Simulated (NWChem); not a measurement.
Isomers of C4H8, each optimised at PBE0/def2-SVP with NWChem, gas phase unless a solvent is named. Flexible species stand in one conformer each, which need not be the lowest. 

A: C1C(C1)C
B: C=CCC
C: C(C)(=C)C
D: C1CCC1

Rank them by dipole (D), PBE0/def2-SVP, lowest first.

D (0.00), A (0.14), B (0.39), C (0.59)
